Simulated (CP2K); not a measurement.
# Li2 (lithium dimer) at B3LYP/aug-cc-pVTZ

What is the energy change on altering one bond length of Li2 (lithium dimer) at B3LYP/aug-cc-pVTZ? 

The results are computed with CP2K 2026.2.

## 1. The structure to begin with

Li2: 2 atoms, total charge 0, spin state singlet. As SMILES, `[Li][Li]`. The bond length is the measured one.

Bond lengths: Li1–Li2 2.673 Å.

## 2. A single-point energy at B3LYP/aug-cc-pVTZ

molecule.xyz

```xyz
2

Li     0.000000     0.000000     0.000000
Li     0.000000     0.000000     2.672900
```

run.inp

```
&FORCE_EVAL
    METHOD QS
    &DFT
        BASIS_SET_FILE_NAME ./aug_cc_pvtz.basis
        POTENTIAL_FILE_NAME POTENTIAL
        &QS
            METHOD GAPW
            EPS_DEFAULT 1.0E-10
        &END
        &MGRID
            CUTOFF 280
            REL_CUTOFF 50
            NGRIDS 4
        &END
        &POISSON
            PERIODIC NONE
            POISSON_SOLVER MULTIPOLE
        &END
        &SCF
            SCF_GUESS ATOMIC
            EPS_SCF 1.0E-06
            MAX_SCF 40
            &OT
                MINIMIZER CG
                PRECONDITIONER FULL_ALL
            &END
            &OUTER_SCF
                EPS_SCF 1.0E-06
                MAX_SCF 8
            &END
        &END
        &XC
            &XC_FUNCTIONAL
                &HYB_GGA_XC_B3LYP
                &END
            &END
            &HF
                FRACTION 0.2
                &SCREENING
                    EPS_SCHWARZ 1.0E-10
                &END
                &MEMORY
                    MAX_MEMORY 1050
                &END
            &END
        &END
        &PRINT
            &MOMENTS
                PERIODIC F
                REFERENCE COM
                MAX_MOMENT 1
            &END
            &MO_CUBES
                NLUMO 3
                NHOMO -1
                WRITE_CUBE F
            &END
            &LOWDIN ON
            &END
            &HIRSHFELD OFF
            &END
        &END
    &END
    &SUBSYS
        &CELL
            ABC 11 11 13.7
            PERIODIC NONE
        &END
        &TOPOLOGY
            COORD_FILE_NAME molecule.xyz
            COORD_FILE_FORMAT XYZ
            &CENTER_COORDINATES
            &END
        &END
        &KIND Li
            BASIS_SET aug-cc-pVTZ
            POTENTIAL ALL
            LEBEDEV_GRID 194
            RADIAL_GRID 100
        &END
    &END
&END

&GLOBAL
    PROJECT run
    RUN_TYPE ENERGY
    PRINT_LEVEL MEDIUM
&END
```

Started as:

```
$ OMP_NUM_THREADS=1 cp2k.psmp -i run.inp -o run.out
```

The log of the run:

```text
CP2K| version string:                                       CP2K version 2026.2
[...]
 GLOBAL| Method name                                                        CP2K
[...]
 GLOBAL| Run type                                                         ENERGY
[...]
 DFT| Spin restricted Kohn-Sham (RKS) calculation                            RKS
 DFT| Multiplicity                                                             1
[...]
 DFT| Charge                                                                   0
[...]
 FUNCTIONAL| HYB_GGA_XC_B3LYP:
[...]
 QS| Method:                                                                GAPW
[...]
 QS| Density cutoff [a.u.]:                                                140.0
[...]
 QS| Relative density cutoff [a.u.]:                                        25.0
[...]
                             - Atoms:                                          2
[...]
                             - Spherical basis functions:                     92
[...]
 Number of electrons:                                                          6
[...]
     1 OT CG       0.15E+00    9.1     0.10622851       -14.6629752429 -1.47E+01
[...]
    10 OT CG       0.25E+00    2.6     0.00000041       -15.0172527102 -8.36E-11
  *** SCF run converged in    10 steps ***
[...]
  Overlap energy of the core charge distribution:               0.00000000000000
  Self energy of the core charge distribution:                -12.69426562982452
  Core Hamiltonian energy:                                      0.47395285013885
  Hartree energy:                                               3.13064701708759
  Exchange-correlation energy:                                 -1.66527961221431
  Hartree-Fock Exchange energy:                                -0.71102989495532
[...]
                     Mulliken Population Analysis
 #  Atom  Element  Kind  Atomic population                           Net charge
       1     Li       1          2.999999                              0.000001
       2     Li       1          3.000001                             -0.000001
 # Total charge                              6.000000                  0.000000
[...]
  Dipole moment [Debye]
    X=  0.3329712E-09 Y=  0.3329724E-09 Z= -0.1537903E-04  Total=      0.0000154
[...]
 WARNING : did not converge in ot_eigensolver
 number of iterations          299  exceeded maximum
 current gradient / target gradient   1.3925951644880933E-005  /    1.0000000000000001E-005
[...]
 HOMO - LUMO gap [eV] :    2.202187
 ENERGY| Total FORCE_EVAL ( QS ) energy [hartree]            -15.017252710173416
[...]
```

It took 51 s on 1 thread of Arm Neoverse V1, shared host; peak memory 0.99 GiB.

## 3. The distorted shape at the same level

molecule.xyz

```xyz
2

Li     0.000000     0.000000    -3.207500
Li     0.000000     0.000000     2.672900
```

run.inp

```
&GLOBAL
   PROJECT run
   RUN_TYPE ENERGY
   PRINT_LEVEL MEDIUM
&END

&FORCE_EVAL
   METHOD QS
   &DFT
      BASIS_SET_FILE_NAME ./aug_cc_pvtz.basis
      POTENTIAL_FILE_NAME POTENTIAL
      ! Quickstep
      &QS
         METHOD GAPW
         EPS_DEFAULT 1.0E-10
      &END
      ! real-space grids
      &MGRID
         CUTOFF 280
         REL_CUTOFF 50
         NGRIDS 4
      &END
      ! cluster boundary conditions
      &POISSON
         PERIODIC NONE
         POISSON_SOLVER MULTIPOLE
      &END
      &SCF
         SCF_GUESS ATOMIC
         EPS_SCF 1.0E-07
         MAX_SCF 100
         ADDED_MOS 5
         &DIAGONALIZATION
            ALGORITHM STANDARD
         &END
         &MIXING
            METHOD DIRECT_P_MIXING
            ALPHA 0.4
         &END
      &END
      ! exchange and correlation
      &XC
         &XC_FUNCTIONAL
            &HYB_GGA_XC_B3LYP
            &END
         &END
         &HF
            FRACTION 0.2
            &SCREENING
               EPS_SCHWARZ 1.0E-10
            &END
            &MEMORY
               MAX_MEMORY 1050
            &END
         &END
      &END
      &PRINT
         &MOMENTS
            PERIODIC F
            REFERENCE COM
            MAX_MOMENT 1
         &END
         &MO ON
            ENERGIES T
            OCCUPATION_NUMBERS T
            NDIGITS 6
            &EACH
               QS_SCF 0
            &END
            ADD_LAST NUMERIC
         &END
         &LOWDIN ON
         &END
         &HIRSHFELD OFF
         &END
         &MO_MOLDEN ON
            NDIGITS 8
         &END
      &END
   &END
   ! structure
   &SUBSYS
      &CELL
         ABC 11 11 16.9
         PERIODIC NONE
      &END
      &TOPOLOGY
         COORD_FILE_NAME molecule.xyz
         COORD_FILE_FORMAT XYZ
         &CENTER_COORDINATES
         &END
      &END
      &KIND Li
         BASIS_SET aug-cc-pVTZ
         POTENTIAL ALL
         LEBEDEV_GRID 194
         RADIAL_GRID 100
      &END
   &END
&END
```

Started as:

```
$ OMP_NUM_THREADS=1 cp2k.psmp run.inp > run.out
```

The log of the run:

```text
CP2K| version string:                                       CP2K version 2026.2
[...]
 GLOBAL| Method name                                                        CP2K
[...]
 GLOBAL| Run type                                                         ENERGY
[...]
 DFT| Spin restricted Kohn-Sham (RKS) calculation                            RKS
 DFT| Multiplicity                                                             1
[...]
 DFT| Charge                                                                   0
[...]
 FUNCTIONAL| HYB_GGA_XC_B3LYP:
[...]
 QS| Method:                                                                GAPW
[...]
 QS| Density cutoff [a.u.]:                                                140.0
[...]
 QS| Relative density cutoff [a.u.]:                                        25.0
[...]
                             - Atoms:                                          2
[...]
                             - Spherical basis functions:                     92
[...]
 Number of electrons:                                                          6
[...]
     1 P_Mix/Diag. 0.40E+00    9.3     0.53205338       -14.9504468846 -1.50E+01
[...]
    13 DIIS/Diag.  0.79E-08    3.4     0.00000003       -14.9709609375 -1.14E-13
  *** SCF run converged in    13 steps ***
[...]
  Overlap energy of the core charge distribution:               0.00000000000000
  Self energy of the core charge distribution:                -12.69426562982452
  Core Hamiltonian energy:                                      0.41424572336888
  Hartree energy:                                               3.17673826676522
  Exchange-correlation energy:                                 -1.61899183484420
  Hartree-Fock Exchange energy:                                -0.69457081995650
[...]
                     Mulliken Population Analysis
 #  Atom  Element  Kind  Atomic population                           Net charge
       1     Li       1          3.000000                              0.000000
       2     Li       1          3.000000                             -0.000000
 # Total charge                              6.000000                 -0.000000
[...]
  Dipole moment [Debye]
    X= -0.2296197E-09 Y= -0.2296165E-09 Z= -0.4032386E-06  Total=      0.0000004
 ENERGY| Total FORCE_EVAL ( QS ) energy [hartree]            -14.970960937546037
[...]
```

Wall time 52 s (1 thread of Arm Neoverse V1, shared host); peak memory 1.2 GiB.

## 4. What came out

At B3LYP/aug-cc-pVTZ:

```
                                                           quantity         value
                                          first shape: total energy  -15.01725 Eh
                                         first shape: dipole moment        0.00 D
                                           first shape: HOMO energy      -3.59 eV
                                           first shape: LUMO energy      -1.39 eV
                                         first shape: HOMO–LUMO gap       2.20 eV
                                      distorted shape: total energy  -14.97096 Eh
                                     distorted shape: dipole moment        0.00 D
                                       distorted shape: HOMO energy      -3.15 eV
                                       distorted shape: LUMO energy      -2.42 eV
                                     distorted shape: HOMO–LUMO gap       0.73 eV
energy change with the Li1–Li2 bond stretched from 2.673 to 5.880 Å      1.260 eV
```

**Reading.** One bond (distorted shape) is far stretched, which a spin-restricted single reference describes badly; a broken-symmetry solution may lie lower. With the Li1–Li2 bond stretched from 2.673 to 5.880 Å the energy rises by 1.26 eV (122 kJ/mol). The first shape isn't relaxed at this level, so the change isn't measured from a minimum. A restricted reference can't describe the breaking bond well at this length.
